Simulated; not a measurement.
Input file:

```yaml
crystal:
  periodic: [false, false, false]
  atoms:
    - {symbol: B, position_ang: [0.000000, -0.084485, 1.594250]}
    - {symbol: Al, position_ang: [0.000000, -0.084485, -0.485078]}
    - {symbol: H, position_ang: [0.000000, -1.495812, -1.205585]}
    - {symbol: H, position_ang: [0.000000, 4.663564, -2.909040]}
basis:
  gaussian: {orbitals: STO-3G}
magnetization: {spin_polarized: false, initial_magnetization: 2}
correlation: {active_space: {window: {electrons: 4, orbitals: 3}}}
accuracy: high
scf: {lower_state_search: off}
```

```sh
$ dft run in.yaml --threads 1 --pin off --events-out ev --progress --plain --max-ram 2393MiB
```

The program prints:

```
these checks for a lower state are left out or cut short: stability, starts, cluster_reference, orbital_swaps, neighbouring_geometries, increment
258 factors; integrals over basis functions are off by at most 7.8e-9 eV
mean field evaluation 1: about -7178.0062 eV, gradient 9.3e0 eV
mean field evaluation 2: about -7178.0114 eV, gradient 9.3e0 eV
mean field evaluation 4: about -7187.3747 eV, gradient 5.2e0 eV
mean field evaluation 8: about -7187.6783 eV, gradient 8.2e-1 eV
mean field evaluation 16: about -7187.7368 eV, gradient 2.2e-5 eV
mean field -7187.73679050 eV, -264.1444550280 hartree, gradient 6.9e-8 eV, S^2 2.000000; 0 other end points of the search recorded, 0 dependent functions left out
reference -7187.73679050 eV, -264.1444550280 hartree; 11, 9 occupied and 5, 7 virtual orbitals, 258 factors
state -7187.73679050 eV, -264.1444550280 hartree
Total energy: -7187.73679050 eV, -264.1444550280 hartree
Checks for a lower state left out: stability, starts, cluster_reference, orbital_swaps, neighbouring_geometries, increment
```

Ran on 1 thread of Arm Neoverse V1, shared host: 0.09 s wall, 0.15 GiB peak host memory.
